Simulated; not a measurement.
Trial structure: C2H (intended: SMILES [C]#C), every atom displaced at random, sigma 0.40 A.

```xyz
3

C      1.1246     0.1467    -0.1857
C      0.2188    -0.4222     0.2249
H     -1.3434     0.2755    -0.0392
```
Charge 0, spin multiplicity 2.

Method: frozen-core CCSD(T)/def2-TZVP, unrestricted.

After 8 energy evaluations the energy has fallen by 87.6 kcal/mol and the intended bonds are there. Against the start: Newly counted as bonds: C2–H3 (1.73 → 1.07 Å). The end point (C∞v): minimum.

Final geometry:
```xyz
3

C      1.1591    -0.0026    -0.1023
C     -0.0480     0.0001     0.0043
H     -1.1111     0.0025     0.0981
```

<S²> of the reference determinant is 1.15 against 0.75 for a pure state, so the reference is spin-contaminated; coupled cluster usually removes much, but not all, of such contamination. The T1 diagnostic is 0.065, a warning sign for a single-reference method. Bonds are judged by distance (1.2 times the sum of covalent radii, 1.32 for bridging hydrogen, 1.5 where pieces are held stiffly; atoms across a flat four-ring of two O, N, S or halogen bridges, and doubly bridged s-block atoms, are not joined).
